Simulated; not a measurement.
# Rock-salt ZrC: surface energy of the (100) face (lowest termination tried) by level of theory

No measured value is used here.

```tsv
level (code)	value (J/m²)
PBE	…
PBEsol	1.82
r²SCAN	1.72
```

Question: Some entries are withheld; supply them.

Answer: 
- PBE, value (J/m²): 1.59

Computed faces are unreconstructed. Each level is taken at its own relaxed cell. The program's density-functional and Hartree–Fock values are scalar-relativistic unless marked +SOC, with PAW data made under PBE.
